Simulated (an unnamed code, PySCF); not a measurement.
System: NO₂, charge 0, multiplicity 2. It need not be the lowest isomer of its formula. 
Coordinates optimised at B3LYP-D3(BJ)/def2-TZVP (unnamed code):
SMILES: O=[N+][O-]
```xyz
3

N      0.0134    -0.0054    -0.3206
O      1.0522     0.2917     0.1797
O     -1.0640    -0.2870     0.1008
```
Charge 0, spin multiplicity 2.

Property: atomisation energy (electronic, to ground-state atoms), in kcal/mol. Valence correlation only, unless marked. UHF or UKS for open shells. No spin-orbit coupling. Non-relativistic. The coupled-cluster limit lacks core correlation, which all-electron functionals hold. CBS(X,Y): correlation extrapolated as X^-3; Hartree-Fock from the larger set.

```json
[
 {"level": "r2SCAN-D3(BJ)/def2-TZVPD", "program": "unnamed code + dftd3", "atomisation energy (kcal/mol)": "238.5"},
 {"level": "r2SCAN-D4/def2-TZVPD", "program": "unnamed code + dftd4", "atomisation energy (kcal/mol)": "238.5"},
 {"level": "PBE0/6-31G*", "program": "unnamed code", "atomisation energy (kcal/mol)": "230.2"},
 {"level": "PBE0-D4/def2-TZVPD", "program": "unnamed code + dftd4", "atomisation energy (kcal/mol)": "…"},
 {"level": "PBE0/def2-TZVP", "program": "unnamed code", "atomisation energy (kcal/mol)": "233.7"},
 {"level": "BHLYP-D3(BJ)/def2-TZVPD", "program": "unnamed code + dftd3", "atomisation energy (kcal/mol)": "189.9"},
 {"level": "TPSSh-D3(BJ)/def2-TZVPD", "program": "PySCF + dftd3", "atomisation energy (kcal/mol)": "…"},
 {"level": "r2SCAN0-D4/def2-TZVPD", "program": "unnamed code + dftd4", "atomisation energy (kcal/mol)": "210.4"},
 {"level": "HSE06-D3(BJ)/def2-TZVPD", "program": "unnamed code + dftd3", "atomisation energy (kcal/mol)": "234.7"},
 {"level": "wB97X-V/def2-TZVPD", "program": "unnamed code", "atomisation energy (kcal/mol)": "233.4"},
 {"level": "B2GP-PLYP/def2-TZVPD", "program": "unnamed code", "atomisation energy (kcal/mol)": "…"},
 {"level": "B2PLYP/def2-TZVPD", "program": "unnamed code", "atomisation energy (kcal/mol)": "230.8"},
 {"level": "PBE-QIDH/def2-TZVPD", "program": "unnamed code", "atomisation energy (kcal/mol)": "…"},
 {"level": "SCS-MP2/cc-pwCVTZ", "program": "unnamed code", "atomisation energy (kcal/mol)": "225.5"},
 {"level": "CCSD(T)/CBS(cc-pVTZ,cc-pVQZ)", "program": "unnamed code", "atomisation energy (kcal/mol)": "225.2"}
]
```

**Question.** What belongs in the gaps?

**Answer.** 
- PBE0-D4/def2-TZVPD, atomisation energy (kcal/mol): 234.1
- TPSSh-D3(BJ)/def2-TZVPD, atomisation energy (kcal/mol): 228.9
- B2GP-PLYP/def2-TZVPD, atomisation energy (kcal/mol): 224.6
- PBE-QIDH/def2-TZVPD, atomisation energy (kcal/mol): 219.9
